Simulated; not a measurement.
# C2H4O3: harmonic frequencies at the relaxed geometry

Aim: harmonic frequencies at the relaxed geometry, for C2H4O3, run from a script.

Computed with an electronic-structure code through its Python package. Level of theory: PBE0/6-31G*.

## 1. The system

Bond lengths: C1–O2 1.425 Å, O2–C3 1.347 Å, C3–O4 1.218 Å, C3–O5 1.342 Å, C1–H6 1.094 Å, C1–H7 1.095 Å, C1–H8 1.095 Å, O5–H9 0.977 Å. Angles: C1–O2–C3 113.6°, O2–C1–H6 108.1°, O2–C1–H7 110.6°, O2–C1–H8 110.6°, H6–C1–H7 108.4°, H6–C1–H8 108.4°, H7–C1–H8 110.7°, O2–C3–O4 128.3°, O2–C3–O5 109.6°, O4–C3–O5 122.1°, C3–O5–H9 103.4°.

No structure file is read: the coordinates are typed or built in the script.

## 2. The script

The input, c2h4o3.py:

```python
"""Harmonic frequencies of C2H4O3 at its relaxed geometry."""

import itertools

import dft
from ase.data import atomic_numbers, covalent_radii
import numpy as np

BASIS_SET = "6-31G*"
FUNCTIONAL = "pbe0"

GEOMETRY = """
C    -1.37680   -0.19320   -0.03080
O    -0.07800   -0.74840   -0.22220
C     0.92220    0.12170    0.01830
O     0.84310    1.28540    0.36760
O     2.10240   -0.48330   -0.18550
H    -2.11440   -0.97060   -0.24870
H    -1.54270    0.64290   -0.71760
H    -1.50890    0.12740    1.00750
H     2.75320    0.21810    0.01130
"""

c2h4o3 = dft.Crystal.molecule()
for line in GEOMETRY.strip().splitlines():
    symbol, *xyz = line.split()
    c2h4o3 = c2h4o3.atom(symbol, [float(v) for v in xyz])

setup = (
    c2h4o3.calculation()
    .basis(gaussian=BASIS_SET)
    .functional(FUNCTIONAL)
)
symbols = [site.symbol for site in c2h4o3.cartesian_sites]
start = np.array([site.position_ang for site in c2h4o3.cartesian_sites], dtype=float)
data = setup.relax(force_tolerance=0.003).run(threads=1).report
end = np.array(data["positions_ang"])

# pairs closer than 1.2 times the sum of covalent radii, before or after
radius = [covalent_radii[atomic_numbers[s]] for s in symbols]
span = lambda where, i, j: np.linalg.norm(where[i] - where[j])
bonded = [(i, j) for i, j in itertools.combinations(range(len(symbols)), 2) if min(span(start, i, j), span(end, i, j)) < 1.2 * (radius[i] + radius[j])]
print("pair        before    after (A)")
for i, j in bonded:
    print(f"{symbols[i]}{i}-{symbols[j]}{j}".ljust(10), f"{span(start, i, j):8.4f} {span(end, i, j):8.4f}")
for first, second in list(itertools.combinations(bonded, 2)):
    shared = set(first) & set(second)
    if shared and symbols[(j := shared.pop())] != "H":
        i, k = sorted((set(first) | set(second)) - {j})
        u, v = end[i] - end[j], end[k] - end[j]
        angle = np.degrees(np.arccos(np.clip(u @ v / np.linalg.norm(u) / np.linalg.norm(v), -1, 1)))
        print(f"final angle {symbols[i]}{i}-{symbols[j]}{j}-{symbols[k]}{k}: {angle:.2f} deg")

# frequencies need a stationary point, so they are taken at the relaxed geometry
minimum = dft.Crystal.molecule()
for symbol, place in zip(symbols, end):
    minimum = minimum.atom(symbol, place.tolist())
vibrating = minimum.calculation()
vibrating = vibrating.basis(gaussian=BASIS_SET)
vibrating = vibrating.functional(FUNCTIONAL)
vibrating = vibrating.phonons(temperatures=(298.15, 498.15, 100))
vib = vibrating.run(threads=1).report["vibrations"]
sums = vib["harmonic_sums"]
modes = [m["omega_inv_cm"] for m in sums["modes_at_gamma"] if m["rigid_motion"] == "no"]
for number, w in enumerate(modes, start=1):
    print(f"mode {number:2d} {w:9.1f} 1/cm {w / 8065.544 * 1000:8.2f} meV")
print("imaginary modes:", sum(w < 0 for w in modes), " zero-point energy:", round(sums["zero_point_energy_ev"], 4), "eV")
print("T (K)   F_vib (eV)   S_vib (meV/K)   C_vib (meV/K)")
for row in zip(sums["temperatures_k"], sums["vibrational_free_energy_ev"], vib["entropy_ev_per_k"], vib["heat_capacity_ev_per_k"]):
    print(f"{row[0]:6.1f} {row[1]:11.4f} {1000 * row[2]:13.4f} {1000 * row[3]:15.4f}")
```

## 3. What the engine is handed

The engine receives this input (first run):

```yaml
crystal:
  periodic: [false, false, false]
  atoms:
    - { symbol: C, position_ang: [-1.3768, -0.1932, -0.0308] }
    - { symbol: O, position_ang: [-0.078, -0.7484, -0.2222] }
    - { symbol: C, position_ang: [0.9222, 0.1217, 0.0183] }
    - { symbol: O, position_ang: [0.8431, 1.2854, 0.3676] }
    - { symbol: O, position_ang: [2.1024, -0.4833, -0.1855] }
    - { symbol: H, position_ang: [-2.1144, -0.9706, -0.2487] }
    - { symbol: H, position_ang: [-1.5427, 0.6429, -0.7176] }
    - { symbol: H, position_ang: [-1.5089, 0.1274, 1.0075] }
    - { symbol: H, position_ang: [2.7532, 0.2181, 0.0113] }
basis:
  gaussian:
    orbitals: "6-31G*"
hamiltonian:
  xc: pbe0
relax:
  f_tol: 0.003
```

## 4. Running it

Started as:

```bash
$ python c2h4o3.py
```

The log of the run:

```text
pair        before    after (A)
C0-O1        1.4254   1.4252
C0-H5        1.0936   1.0899
C0-H6        1.0947   1.0930
C0-H7        1.0947   1.0930
O1-C2        1.3473   1.3290
C2-O3        1.2176   1.2079
C2-O4        1.3418   1.3387
O4-H8        0.9768   0.9690
final angle O1-C0-H5: 105.45 deg
final angle O1-C0-H6: 110.65 deg
final angle O1-C0-H7: 110.65 deg
final angle C0-O1-C2: 114.17 deg
final angle H5-C0-H6: 110.52 deg
final angle H5-C0-H7: 110.52 deg
final angle H6-C0-H7: 109.04 deg
final angle O1-C2-O3: 126.38 deg
final angle O1-C2-O4: 108.46 deg
final angle O3-C2-O4: 125.16 deg
final angle C2-O4-H8: 105.39 deg
mode  1     120.7 1/cm    14.97 meV
mode  2     181.5 1/cm    22.50 meV
mode  3     300.1 1/cm    37.21 meV
mode  4     532.8 1/cm    66.06 meV
mode  5     575.6 1/cm    71.37 meV
mode  6     678.1 1/cm    84.07 meV
mode  7     802.6 1/cm    99.52 meV
mode  8     944.1 1/cm   117.05 meV
mode  9    1147.1 1/cm   142.22 meV
mode 10    1195.2 1/cm   148.19 meV
mode 11    1235.9 1/cm   153.24 meV
mode 12    1253.3 1/cm   155.39 meV
mode 13    1449.8 1/cm   179.76 meV
mode 14    1513.8 1/cm   187.68 meV
mode 15    1516.2 1/cm   187.98 meV
mode 16    1526.5 1/cm   189.26 meV
mode 17    1890.9 1/cm   234.44 meV
mode 18    3096.9 1/cm   383.97 meV
mode 19    3181.3 1/cm   394.43 meV
mode 20    3215.1 1/cm   398.62 meV
mode 21    3806.5 1/cm   471.94 meV
imaginary modes: 0  zero-point energy: 1.8699 eV
T (K)   F_vib (eV)   S_vib (meV/K)   C_vib (meV/K)
 298.1      1.8223        0.3799          0.4690
 398.1      1.7764        0.5393          0.6401
 498.1      1.7144        0.6998          0.7947
```

Wall time 2.5 min (1 thread of Arm Neoverse V1, shared host); peak memory 0.24 GiB.

## 5. Inputs of later runs

The engine's inputs for the other runs:

Run 2, against run 1:

```diff
@@ -4,9 +4,9 @@
-    - { symbol: C, position_ang: [-1.3768, -0.1932, -0.0308] }
-    - { symbol: O, position_ang: [-0.078, -0.7484, -0.2222] }
-    - { symbol: C, position_ang: [0.9222, 0.1217, 0.0183] }
-    - { symbol: O, position_ang: [0.8431, 1.2854, 0.3676] }
-    - { symbol: O, position_ang: [2.1024, -0.4833, -0.1855] }
-    - { symbol: H, position_ang: [-2.1144, -0.9706, -0.2487] }
-    - { symbol: H, position_ang: [-1.5427, 0.6429, -0.7176] }
-    - { symbol: H, position_ang: [-1.5089, 0.1274, 1.0075] }
-    - { symbol: H, position_ang: [2.7532, 0.2181, 0.0113] }
+    - { symbol: C, position_ang: [-1.3742363445955181, -0.18654513513477977, -0.028874986400822394] }
+    - { symbol: O, position_ang: [-0.06855064068776183, -0.7265044075486253, -0.2157808841620247] }
+    - { symbol: C, position_ang: [0.9154822646550519, 0.13440531903911623, 0.0222574899619082] }
+    - { symbol: O, position_ang: [0.7925952215813449, 1.2850223989703333, 0.36849923251139177] }
+    - { symbol: O, position_ang: [2.0825687173807337, -0.4873636768689506, -0.1864118823062742] }
+    - { symbol: H, position_ang: [-2.060918521192601, -1.0011010828928397, -0.2588451026197462] }
+    - { symbol: H, position_ang: [-1.542179535217519, 0.6577652183182686, -0.7024203581864907] }
+    - { symbol: H, position_ang: [-1.5088037682986952, 0.14817639067873709, 1.0029108985309882] }
+    - { symbol: H, position_ang: [2.764142606374966, 0.17614497543874033, -0.0014344073289299423] }
@@ -18,2 +18,5 @@
-relax:
-  f_tol: 0.003
+phonons:
+  temperatures:
+    t_min: 298.15
+    t_max: 498.15
+    t_step: 100.0
```

## 6. The engine's runs

One row for each of the 2 runs:

| run | kind of run | energy from run 1 (eV) | SCF cycles in all | CPU time (s) |
| --- | --- | --- | --- | --- |
| 1 | relaxation | 0.0000 | 66 | 25 |
| 2 | phonons | 0.0000 | 339 | 120 |

## 7. The relaxation of run 1, step by step

The steps of the relaxation:

| step | E - E(step 1) (eV) | largest force component (eV/Å) |
| --- | --- | --- |
| 1 | 0.0000 | 0.8366 |
| 2 | -0.0385 | 0.2931 |
| 3 | -0.0463 | 0.1164 |
| 4 | -0.0469 | 0.0452 |
| 5 | -0.0471 | 0.0125 |
| 6 | -0.0471 | 0.0032 |
| 7 | -0.0471 | 0.0005 |

Step 1 is the start.

Before: Bond lengths: C1–O2 1.425 Å, O2–C3 1.347 Å, C3–O4 1.218 Å, C3–O5 1.342 Å, C1–H6 1.094 Å, C1–H7 1.095 Å, C1–H8 1.095 Å, O5–H9 0.977 Å. Angles: C1–O2–C3 113.6°, O2–C1–H6 108.1°, O2–C1–H7 110.6°, O2–C1–H8 110.6°, H6–C1–H7 108.4°, H6–C1–H8 108.4°, H7–C1–H8 110.7°, O2–C3–O4 128.3°, O2–C3–O5 109.6°, O4–C3–O5 122.1°, C3–O5–H9 103.4°.

After: Bond lengths: C1–O2 1.425 Å, O2–C3 1.329 Å, C3–O4 1.208 Å, C3–O5 1.339 Å, C1–H6 1.090 Å, C1–H7 1.093 Å, C1–H8 1.093 Å, O5–H9 0.969 Å. Angles: C1–O2–C3 114.2°, O2–C1–H6 105.4°, O2–C1–H7 110.6°, O2–C1–H8 110.6°, H6–C1–H7 110.5°, H6–C1–H8 110.5°, H7–C1–H8 109.0°, O2–C3–O4 126.4°, O2–C3–O5 108.5°, O4–C3–O5 125.2°, C3–O5–H9 105.4°.

## 8. Vibrations

Frequencies (cm⁻¹; negative: imaginary): 121, 181, 300, 533, 576, 678, 803, 944, 1147, 1195, 1236, 1253, 1450, 1514, 1516, 1526, 1891, 3097, 3181, 3215, 3806.

## 9. Results

| quantity | value |
| --- | --- |
| runs compared | 2 |
| moves of the relaxation of run 1 | 6 |
| energy gained in run 1 | 0.047 eV |
| last largest force component of run 1 | 0.0005 eV/Å |
| highest frequency | 3806 cm⁻¹ |
| imaginary modes | 0 |
| zero-point energy | 1.870 eV |

What this shows: In CPU time, run 2 (phonons) cost about 4.9 times as much as run 1 (relaxation). Run 1: After 6 moves the largest shift is 0.062 Å, of atom 6 (H). All frequencies are real, so the geometry is a minimum. The values are harmonic; measured fundamentals also hold anharmonic shifts, mostly downward for stretches. The frequencies are harmonic and unscaled, in a modest basis. The result belongs to the one conformer reached from this start, and soft torsions count as harmonic oscillators.
